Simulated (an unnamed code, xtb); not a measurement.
# C3HS: 3 structures ranked

3 gas-phase structures of C3HS, found in a search over its isomers (lower ones may exist). Each was relaxed with GFN2-xTB; where two conformers were screened, the lower at r2SCAN-D4/def2-SVP is listed:

A. `[CH]=C=C=S`, a doublet
B. a doublet given by its coordinates
C. `[C]#CC=S`, a doublet

B (Å):

```yaml
atoms:
  - { symbol: C, position_ang: [0.6210, 0.2173, 1.0743] }
  - { symbol: C, position_ang: [0.2259, -0.5002, -0.1141] }
  - { symbol: C, position_ang: [-0.6385, 0.3645, 0.6078] }
  - { symbol: S, position_ang: [0.4351, -1.4880, -1.3504] }
  - { symbol: H, position_ang: [-1.6345, 0.7392, 0.5929] }
```

Close contacts (Å): C1–C2 1.44, C1–C3 1.35, C2–C3 1.42, C2–S4 1.60, C3–H5 1.06.

Which do you expect lowest at r2SCAN-D4/def2-SVP, and how would the others follow?

Calculated order at r2SCAN-D4/def2-SVP: A (0.0), B (14.1), C (48.9) kcal/mol.

Energies above the lowest of each column, in kcal/mol:

```json
{"structure": "A", "GFN2-xTB": "0.0", "HF/STO-3G": "0.0", "r2SCAN-D4/def2-SVP": "0.0"}
{"structure": "B", "GFN2-xTB": "23.9", "HF/STO-3G": "30.6", "r2SCAN-D4/def2-SVP": "14.1"}
{"structure": "C", "GFN2-xTB": "36.8", "HF/STO-3G": "24.1", "r2SCAN-D4/def2-SVP": "48.9"}
```

Every level run on A puts it lowest or level with the lowest. Frequencies (B3LYP-D3(BJ)/6-311G**) were run for B alone. Open shells are spin-unrestricted, some with notable spin contamination.

Programs: unnamed code, xtb 6.7.1 (Pople sets with spherical d functions).

Wall times with 5 atoms in the input: unnamed code (10 runs), 1.8 to 68 s each. They ran on one thread of Intel Xeon at 2.5 GHz (Skylake/Cascade Lake). The times give a sense of scale. The hosts were shared, and the unnamed code was a development build.
